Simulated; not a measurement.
# Relaxing Re3Pt

Computed with DFT PBE, scalar-relativistic, plane waves, PAW. Cutoff 420 eV, Γ-centred k mesh, Gaussian smearing, no spin polarisation in the final step.

The start puts Re3Pt on the Cu3Au (L1_2) structure type (Pm-3m, No. 221), with Pt in place of Au, Re in place of Cu, at a guessed volume.

```
Re Pt
1.0
     3.88296    0.00000    0.00000
     0.00000    3.88296    0.00000
     0.00000    0.00000    3.88296
Re Pt
3 1
Direct
  0.00000 0.50000 0.50000
  0.50000 0.00000 0.50000
  0.50000 0.50000 0.00000
  0.00000 0.00000 0.00000
```

Cell and atoms relax at zero pressure; the relaxation can't lower the symmetry of the start. After a coarse first stage the cell is made exact in the group found at 0.06 Å.

Energies over the elements count from the elements' standard structures at the same level, with no empirical corrections.

Task: What does it relax into?

Result: It keeps Pm-3m (No. 221). The result has the Cu3Au (L1_2) structure. Conventional cell: a = 3.909 Å. Re is coordinated by 4 Pt at 2.76 Å and 8 Re at 2.76 Å; Pt has 12 Re at 2.76 Å.

```
Re Pt
1.0
     3.90937    0.00000    0.00000
     0.00000    3.90937    0.00000
     0.00000    0.00000    3.90937
Re Pt
3 1
Direct
  0.00000 0.50000 0.50000
  0.50000 0.00000 0.50000
  0.50000 0.50000 0.00000
  0.00000 0.00000 0.00000
```

Task: What are its volume, energy, density and gap?

Result: The volume per atom is 14.94 Å³, the density is 20.95 g/cm³ and the energy over the elements is -0.06 eV/atom. The gap on the 12×12×12 mesh is 0 eV (a metal).

The final run used a 12×12×12 mesh on its 4-atom cell and 0.10 eV smearing. For metals, differences of a few meV/atom aren't resolved. Spin–orbit coupling is left out. Symmetry constrained the relaxation, so the result can be a saddle point. The steps took about 80 core-seconds in all.

Cost: 3 runs of about 1.4 core-minutes in all, on Intel Xeon Platinum 8259CL (Skylake/Cascade Lake) (shared hosts).